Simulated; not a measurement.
Steps of a relaxation of C₄H₇FO (`FC1CCOC1`) with RKS PBE0-D4/def2-TZVP.

```sh
$ dft run in.yaml --threads 4 --pin off --events-out ev --progress --plain --max-ram 10444MiB
```

```yaml
crystal:
  periodic: [false, false, false]
  atoms:
    - {symbol: F, position_ang: [-0.668695, 0.930734, 1.611477]}
    - {symbol: C, position_ang: [-0.842547, 0.552503, 0.276099]}
    - {symbol: C, position_ang: [-0.540923, -0.937762, 0.137941]}
    - {symbol: C, position_ang: [0.990318, -0.915069, 0.101327]}
    - {symbol: O, position_ang: [1.325281, 0.245896, -0.659188]}
    - {symbol: C, position_ang: [0.253384, 1.184450, -0.586197]}
    - {symbol: H, position_ang: [-1.870498, 0.844793, -0.028280]}
    - {symbol: H, position_ang: [-0.954614, -1.315518, -0.820212]}
    - {symbol: H, position_ang: [-0.975570, -1.523600, 0.970480]}
    - {symbol: H, position_ang: [1.399584, -0.846124, 1.138352]}
    - {symbol: H, position_ang: [1.440019, -1.801657, -0.390848]}
    - {symbol: H, position_ang: [0.587332, 2.140262, -0.124189]}
    - {symbol: H, position_ang: [-0.122569, 1.406290, -1.611963]}
basis:
  gaussian: {orbitals: def2-TZVP}
hamiltonian: {xc: pbe0, dispersion: d4}
relax: {f_tol: 0.005, max_steps: 150}
```

Positions (Å) and forces (eV/Å) along the path, 9 of 9 steps:

```xyz
13
step=1 energy=-9019.6130 eV
F    -0.669    0.931    1.611   -0.093   -0.078   -0.377
C    -0.843    0.553    0.276   -0.132   -0.071   -0.291
C    -0.541   -0.938    0.138   -0.124   -0.083    0.063
C     0.990   -0.915    0.101    0.068   -0.227    0.160
O     1.325    0.246   -0.659   -0.347   -0.041    0.204
C     0.253    1.184   -0.586   -0.112    0.316    0.042
H    -1.870    0.845   -0.028    0.578   -0.128    0.227
H    -0.955   -1.316   -0.820    0.209    0.213    0.450
H    -0.976   -1.524    0.970    0.260    0.281   -0.400
H     1.400   -0.846    1.138   -0.188    0.032   -0.583
H     1.440   -1.802   -0.391   -0.241    0.497    0.203
H     0.587    2.140   -0.124   -0.092   -0.529   -0.239
H    -0.123    1.406   -1.612    0.214   -0.182    0.539
13
step=2 energy=-9019.6640 eV
F    -0.690    0.933    1.596   -0.048   -0.008   -0.073
C    -0.844    0.547    0.266    0.015   -0.009   -0.031
C    -0.539   -0.935    0.145   -0.011    0.021   -0.044
C     0.983   -0.913    0.098    0.051   -0.043    0.060
O     1.316    0.244   -0.658   -0.131   -0.033    0.061
C     0.253    1.182   -0.577   -0.045    0.051   -0.035
H    -1.857    0.836   -0.041    0.169   -0.050    0.057
H    -0.951   -1.314   -0.799    0.060    0.044    0.131
H    -0.959   -1.512    0.975    0.068    0.101   -0.115
H     1.402   -0.840    1.116   -0.065   -0.006   -0.174
H     1.423   -1.786   -0.399   -0.077    0.137    0.064
H     0.596    2.120   -0.115   -0.055   -0.171   -0.056
H    -0.113    1.403   -1.591    0.069   -0.035    0.156
13
step=3 energy=-9019.6692 eV
F    -0.701    0.937    1.593   -0.004    0.000   -0.015
C    -0.842    0.546    0.264    0.015   -0.011   -0.003
C    -0.536   -0.931    0.146    0.007   -0.001    0.011
C     0.982   -0.913    0.097   -0.009    0.027   -0.014
O     1.311    0.241   -0.661   -0.010   -0.005   -0.011
C     0.252    1.179   -0.575    0.011   -0.006    0.007
H    -1.850    0.830   -0.046   -0.013   -0.002   -0.007
H    -0.947   -1.314   -0.792   -0.005   -0.001   -0.002
H    -0.952   -1.501    0.976   -0.010   -0.012    0.015
H     1.402   -0.839    1.107    0.007   -0.002    0.013
H     1.416   -1.782   -0.401    0.004   -0.012   -0.004
H     0.595    2.107   -0.109    0.010    0.018    0.012
H    -0.110    1.405   -1.584   -0.001    0.006   -0.002
13
step=4 energy=-9019.6695 eV
F    -0.706    0.938    1.590   -0.006    0.006    0.004
C    -0.843    0.546    0.262   -0.003    0.002    0.016
C    -0.536   -0.932    0.148    0.005    0.003   -0.006
C     0.982   -0.913    0.095    0.006    0.010   -0.003
O     1.310    0.240   -0.664   -0.007   -0.013   -0.013
C     0.253    1.180   -0.574    0.006   -0.008   -0.004
H    -1.850    0.828   -0.051   -0.006   -0.002   -0.007
H    -0.948   -1.317   -0.788   -0.004   -0.005   -0.003
H    -0.951   -1.500    0.980   -0.002    0.001    0.004
H     1.405   -0.838    1.105    0.003   -0.001    0.007
H     1.414   -1.783   -0.402    0.004   -0.005   -0.002
H     0.598    2.106   -0.104   -0.001    0.004    0.010
H    -0.108    1.411   -1.582    0.003    0.008   -0.004
13
step=5 energy=-9019.6699 eV
F    -0.717    0.942    1.586   -0.007    0.008    0.016
C    -0.845    0.545    0.258   -0.014    0.007    0.026
C    -0.535   -0.933    0.152   -0.003   -0.004   -0.013
C     0.983   -0.913    0.092    0.012   -0.007    0.008
O     1.306    0.236   -0.674   -0.005   -0.011   -0.017
C     0.255    1.181   -0.572    0.005    0.006   -0.017
H    -1.851    0.823   -0.062    0.008   -0.003   -0.002
H    -0.951   -1.324   -0.781    0.002   -0.004   -0.001
H    -0.947   -1.497    0.989    0.006    0.010   -0.007
H     1.411   -0.835    1.100   -0.005    0.001   -0.002
H     1.413   -1.785   -0.404    0.002    0.006    0.003
H     0.605    2.101   -0.091   -0.010   -0.014    0.004
H    -0.105    1.425   -1.578    0.010    0.004    0.001
13
step=6 energy=-9019.6706 eV
F    -0.729    0.946    1.582   -0.003    0.004    0.003
C    -0.847    0.543    0.255    0.001   -0.009   -0.003
C    -0.534   -0.935    0.154   -0.006   -0.005    0.005
C     0.983   -0.913    0.089   -0.009   -0.003   -0.001
O     1.295    0.225   -0.697    0.013    0.004   -0.014
C     0.256    1.181   -0.572    0.000   -0.001    0.007
H    -1.852    0.818   -0.072   -0.003    0.000    0.002
H    -0.953   -1.333   -0.774    0.004    0.003   -0.002
H    -0.943   -1.493    0.996    0.001   -0.001    0.002
H     1.415   -0.820    1.094   -0.005    0.012    0.000
H     1.415   -1.790   -0.397    0.000    0.004   -0.002
H     0.616    2.087   -0.072    0.005   -0.006    0.000
H    -0.100    1.449   -1.572    0.003   -0.002    0.003
13
step=7 energy=-9019.6710 eV
F    -0.754    0.951    1.575    0.001   -0.002   -0.007
C    -0.852    0.539    0.249    0.001   -0.005   -0.020
C    -0.534   -0.939    0.160    0.001    0.004    0.013
C     0.982   -0.911    0.081    0.008   -0.018   -0.005
O     1.276    0.205   -0.741   -0.031    0.021    0.023
C     0.260    1.180   -0.570    0.011    0.022   -0.009
H    -1.854    0.807   -0.092    0.002    0.003    0.004
H    -0.956   -1.350   -0.761    0.005    0.007    0.003
H    -0.936   -1.489    1.012    0.003   -0.003   -0.002
H     1.422   -0.787    1.080   -0.009    0.008   -0.019
H     1.417   -1.797   -0.385   -0.002    0.010    0.004
H     0.642    2.059   -0.036   -0.001   -0.033   -0.021
H    -0.092    1.494   -1.558    0.011   -0.013    0.035
13
step=8 energy=-9019.6711 eV
F    -0.753    0.951    1.575   -0.002    0.001    0.001
C    -0.852    0.540    0.249    0.004   -0.002    0.001
C    -0.534   -0.939    0.160   -0.003   -0.002    0.000
C     0.982   -0.911    0.081    0.002    0.006   -0.001
O     1.276    0.206   -0.738   -0.010    0.004    0.004
C     0.260    1.180   -0.569    0.010    0.004   -0.010
H    -1.854    0.808   -0.091    0.001   -0.001    0.002
H    -0.956   -1.348   -0.762    0.001    0.001    0.001
H    -0.936   -1.489    1.011    0.000    0.001   -0.001
H     1.421   -0.787    1.080   -0.003    0.001   -0.004
H     1.417   -1.796   -0.385   -0.002    0.005    0.001
H     0.642    2.060   -0.038   -0.005   -0.012   -0.006
H    -0.093    1.492   -1.558    0.006   -0.005    0.012
13
step=9 energy=-9019.6711 eV
F    -0.753    0.951    1.574    0.002    0.000    0.004
C    -0.852    0.539    0.249   -0.001   -0.002   -0.001
C    -0.534   -0.939    0.160    0.001    0.001    0.001
C     0.982   -0.911    0.081    0.000    0.000   -0.002
O     1.275    0.205   -0.740   -0.001    0.000    0.001
C     0.260    1.180   -0.569    0.000    0.000    0.000
H    -1.854    0.808   -0.091   -0.003    0.000   -0.004
H    -0.956   -1.349   -0.762    0.000    0.000    0.000
H    -0.936   -1.490    1.011    0.000    0.001   -0.001
H     1.421   -0.785    1.080    0.000    0.001    0.000
H     1.418   -1.796   -0.384    0.000   -0.001    0.001
H     0.643    2.058   -0.037    0.001    0.000    0.000
H    -0.092    1.493   -1.557    0.000    0.000    0.000
```

It took 47 s on 4 threads of an AMD EPYC 7R43 on a shared host, with 0.64 GiB of host memory at the peak.
